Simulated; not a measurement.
System: CHO (charge 0, doublet). It need not be the lowest isomer of its formula. 
Geometry from a B3LYP-D3(BJ)/def2-TZVP optimisation:
SMILES: [CH][O]
```xyz
3

C     -0.0532    -0.0464    -0.5816
O     -0.0624     0.0024     0.5892
H      0.8184     0.2590    -1.2239
```
Charge 0, spin multiplicity 2.

Basis-set convergence of Hartree-Fock and CCSD(T) correlation energies (hartree) with the program. Cores are frozen in the correlated levels unless marked. UHF or UKS for open shells. Spin-orbit coupling is left out. No relativistic terms.

| basis | functions | E(HF) | E(corr, CCSD(T)) |
|---|---|---|---|
| def2-SVPD | 51 | -113.16717 | -0.32836 |
| def2-TZVPPD | 94 | -113.29885 | -0.39121 |
| def2-QZVPPD | 162 | -113.30364 | -0.41518 |

Extrapolating the two largest sets (X = 3 and 4) as X^-3: E(corr) = (64·(-0.41518) - 27·(-0.39121))/37 = -0.4327 Eh, an estimate of the basis-set limit. The largest set recovers 96.0 % of it, the smallest 75.9 %.
